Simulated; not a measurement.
Cost and result for the atomization energy of `FC1(Cl)CO1` (7 atoms, 7 bonds).

Charge 0, multiplicity 1. Geometry: relaxed with PBE0-D4/def2-TZVP. Program: an electronic-structure code. All runs use 2 threads of an Arm Neoverse V1 on a shared host. Times are those of one run each, without the atoms' runs, and a repeat can differ threefold. Electronic energies, without spin–orbit coupling; frozen cores. CCSD(T)/CBS adds CCSD(T) − MP2 in def2-TZVPP to the MP2 limit, and its time is that of the two runs behind it. T1 = 0.012. HSE06 is the plane-wave form, built on full-range PBE exchange.

CCSD(T)/CBS is a level of theory with its own doubt, some kJ/mol a heavy atom from the limit and from the frozen cores, so smaller differences don't rank the functionals.

| level | functions | wall time | atomization (kJ/mol) | difference from CCSD(T)/CBS | per bond |
| --- | --- | --- | --- | --- | --- |
| BLYP-D4/def2-TZVPP | 194 | 2.1 s | 2703.5 | 17.4 | 2.5 |
| revPBE-D4/def2-TZVPP | 194 | 2.2 s | 2734.1 | 48.0 | 6.9 |
| PBE0-D4/def2-TZVPP | 194 | 3.1 s | 2729.9 | 43.8 | 6.3 |
| HSE06-D4/def2-TZVPP | 194 | 3.4 s | 2733.2 | 47.1 | 6.7 |
| CAM-B3LYP-D4/def2-TZVPP | 194 | 3.5 s | 2695.3 | 9.2 | 1.3 |
| CCSD(T)/def2-SVP | 84 | 3.7 s | 2534.8 | -151.3 | -21.6 |
| B2PLYP/def2-TZVPP | 194 | 6 s | 2654.1 | -32.0 | -4.6 |
| PBE-QIDH/def2-TZVPP | 194 | 6 s | 2686.9 | 0.8 | 0.1 |
| ωB97X-V/def2-TZVPP | 194 | 8.5 s | 2708.9 | 22.8 | 3.3 |
| B97M-V/def2-TZVPP | 194 | 11 s | 2706.6 | 20.5 | 2.9 |
| MP2/def2-QZVPP | 358 | 19 s | 2769.0 | 82.9 | 11.8 |
| CCSD(T)/def2-TZVPP | 194 | 97 s | 2603.1 | -83.0 | -11.9 |
| CCSD(T)/CBS(def2) | – | 120 s | 2686.1 | 0.0 | 0.0 |

At CCSD(T), def2-SVP lies −151.3 kJ/mol from the extrapolated value and def2-TZVPP −83.0 kJ/mol: correlation converges slowly with the basis, and small sets miss more of it in the bonded molecule than in its fragments. From BLYP to BHLYP (50 % exact exchange), in def2-TZVPP and without D4, the atomization energy moves by −163.5 kJ/mol: exact exchange takes away binding that semilocal exchange gives to molecules. The D4 term adds +20.9 kJ/mol with B3LYP and +10.7 kJ/mol with PBE0; it sums over pairs of atoms, weighted by their polarisabilities, and B3LYP, whose exchange is more repulsive, gets the larger term.

B3LYP here is the variant with VWN-RPA as its local correlation; programs differ in this.
